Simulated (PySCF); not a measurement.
Species: C₄H₅N.
Structure used (GFN2-xTB), in Å, numbered top down from 1:
```xyz
10
C4H5N angstrom
N      2.687   -0.694   -0.170
C      1.617   -0.464    0.166
C      0.288   -0.177    0.573
C     -0.460    0.930   -0.130
C     -0.843   -0.489   -0.378
H      0.120   -0.316    1.635
H      0.057    1.466   -0.911
H     -1.110    1.547    0.471
H     -0.588   -0.931   -1.329
H     -1.760   -0.865    0.050
```

ESP-fitted charges (e) from the PBE0/pcSseg-1 density (PySCF), one withheld:

```json
{"atom": "N1", "bonded to": "C2", "charge": "-0.4651"}
{"atom": "C2", "bonded to": "N1 C3", "charge": "+0.3803"}
{"atom": "C3", "bonded to": "C2 C4 C5 H6", "charge": "?"}
{"atom": "C4", "bonded to": "C3 C5 H7 H8", "charge": "-0.2906"}
{"atom": "C5", "bonded to": "C4 C3 H9 H10", "charge": "-0.2856"}
{"atom": "H6", "bonded to": "C3", "charge": "+0.1860"}
{"atom": "H7", "bonded to": "C4", "charge": "+0.1794"}
{"atom": "H8", "bonded to": "C4", "charge": "+0.1622"}
{"atom": "H9", "bonded to": "C5", "charge": "+0.1770"}
{"atom": "H10", "bonded to": "C5", "charge": "+0.1596"}
```

Task: What is the charge on C3?

Result: The charges add up to the total charge, 0. The others sum to +0.2032, which leaves -0.2032 e for C3 (sp3 carbon next to a nitrile).

Task: Add each hydrogen's charge to the atom that carries it.

Result: C3 -0.0172, C4 +0.0510, C5 +0.0510. Atoms without hydrogen keep their charges.

Task: Across which bond do the charges differ most?

Result: C2–N1: +0.3803 on C2 against -0.4651 on N1, a difference of 0.8454 e. The lower charge is on the more electronegative element of the two (Pauling values: N 3.04, C 2.55).

Task: Take the bonds between elements whose Pauling electronegativities differ by more than 0.25. In how many does the more electronegative atom carry the lower charge?

Result: In 6 of 6.

Task: How much positive and how much negative charge does this set hold in all?

Result: +1.2445 e on 6 atoms and -1.2445 e on 4.

The ESP scheme fits charges at the nuclei, held to the total charge, to the electrostatic potential on points at 1.4 to 2.0 times the van der Waals radii. Geometry: GFN2-xTB; no solvent, vibrations or thermal averaging.

These values come from a run that also computed NMR shieldings. The run took 5.6 s on one thread, x86-64 server (shared host).
